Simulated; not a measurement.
in.yaml

```yaml
crystal:
  periodic: [false, false, false]
  atoms:
    - {symbol: O, position_ang: [-0.002764, -0.005321, -0.040246]}
    - {symbol: H, position_ang: [0.938110, 0.008952, 0.226982]}
    - {symbol: H, position_ang: [-0.486466, 0.804204, 0.219677]}
    - {symbol: H, position_ang: [-0.407769, -0.728692, 0.192188]}
basis:
  gaussian: {orbitals: def2-SVPD, point_charges: [{charge: -0.50, position_ang: [5.086, 0.371, 0.575]}]}
total_charge: 1
correlation: {method: sc_nevpt2, electrons: valence, active_space: {window: {electrons: 2, orbitals: 2}, states: [{multiplicity: 1, weights: [1, 1]}], root: 2}}
```

```sh
$ dft run in.yaml --threads 1 --pin off --events-out ev --progress --plain --max-ram 2393MiB
```

Q: What does the program do with this input?

A: Refused. The input was made wrong on purpose (root beyond the states), so the run isn't a sound calculation of what was asked.
```
Error: the active space averages no state 2, counted from zero
```

The run behind this (4 atoms in its input) lasted 0.03 s of wall time on one thread of Arm Neoverse V1. The host was shared with other jobs. The program was a development build.
